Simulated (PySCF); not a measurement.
**AlHClO (SMILES [O][AlH][Cl]): UPBE0/STO-3G**

What is the energy change on altering one bond length of AlHClO at UPBE0/STO-3G? 

The results are computed with PySCF 2.14.0.

11 further runs of the same task are left out: 4 that didn't finish, 7 set aside as unsound or not needed.

## Step 1: Starting point

AlHClO: 4 atoms, total charge 0, spin state doublet. As SMILES, `[O][AlH][Cl]`. The shape is that of a PBE0-D4/def2-TZVP optimisation.

Bond lengths: O1–Al2 1.729 Å, Al2–Cl3 2.081 Å, Al2–H4 1.566 Å. Angles: O1–Al2–Cl3 116.2°, O1–Al2–H4 118.8°, Cl3–Al2–H4 125.0°.

## Step 2: A single-point energy at UPBE0/STO-3G

The input, job.py:

```python
from pyscf import gto, dft

mol = gto.M(
    atom='''
O      0.290600    -1.035900     1.350600
Al     0.118400     0.049000     0.015600
Cl    -1.573200    -0.210600    -1.168800
H      1.219700     1.137300    -0.217800
''',
    basis='sto-3g',
    spin=1,
    verbose=3,
    max_memory=1860,
)

calc0 = dft.UKS(mol)
calc0.xc = 'pbe0'
calc0.conv_tol = 1e-10
calc0.grids.level = 5
calc0.kernel()
if not calc0.converged:
    calc0 = calc0.newton().run(calc0.mo_coeff, calc0.mo_occ)

e_final = calc0.e_tot
print(f'total energy: {e_final:.8f} hartree')
```

Command:

```bash
$ OMP_NUM_THREADS=1 python job.py
```

Output:

```text
converged SCF energy = -769.203794058811  <S^2> = 0.75407696  2S+1 = 2.0040728
total energy: -769.20379406 hartree
```

It took 5.1 s on 1 thread of Intel Xeon Platinum 8375C at 2.90GHz (Ice Lake), shared host; peak memory 0.22 GiB.

## Step 3: The distorted shape at the same level

The input, run.py:

```python
from pyscf import gto, dft

mol = gto.M(
    atom='''
O      0.711867    -2.982698     3.813717
Al     0.223744     0.092597     0.029480
Cl    -2.972917    -0.397976    -2.208712
H      2.304899     2.149186    -0.411582
''',
    unit='bohr',
    basis='sto-3g',
    charge=0,
    max_memory=1860,
    verbose=3,
    spin=1,
)

mf = dft.UKS(mol)
mf.xc = 'pbe0'
mf.conv_tol = 1e-10
mf.grids.level = 5
mf.kernel()
if not mf.converged:
    mf = mf.newton().run(mf.mo_coeff, mf.mo_occ)

etot = mf.e_tot
print('Final energy', etot)
```

Command:

```bash
$ OMP_NUM_THREADS=1 python run.py
```

Output:

```text
converged SCF energy = -769.063780129228  <S^2> = 1.2025467  2S+1 = 2.4104329
Final energy -769.0637801292281
```

Wall time 6.3 s (1 thread of Intel Xeon Platinum 8375C at 2.90GHz (Ice Lake), shared host); peak memory 0.23 GiB.

## Step 4: Results

Level: UPBE0/STO-3G.

```
                                                          quantity          value
                                         first shape: total energy  -769.20379 Eh
                                        first shape: dipole moment         2.38 D
                   first shape: HOMO energy (highest over α and β)       -4.76 eV
                    first shape: LUMO energy (lowest over α and β)        0.61 eV
                                                 first shape: ⟨S²⟩          0.754
                                     distorted shape: total energy  -769.06378 Eh
                                    distorted shape: dipole moment         2.31 D
               distorted shape: HOMO energy (highest over α and β)       -2.76 eV
                distorted shape: LUMO energy (lowest over α and β)        1.66 eV
                                             distorted shape: ⟨S²⟩          1.203
energy change with the O1–Al2 bond stretched from 1.729 to 2.593 Å       3.810 eV
```

What this shows: With the O1–Al2 bond stretched from 1.729 to 2.593 Å the energy rises by 3.81 eV (88 kcal/mol). The first shape isn't relaxed at this level, so the change isn't measured from a minimum. The minimal basis adds a large error of its own. Mulliken charges (first shape) run from -0.44 on Cl3 to +0.87 on Al2. ⟨S²⟩ (distorted shape) is 1.20 where a pure doublet has 0.75: the reference is spin-contaminated.
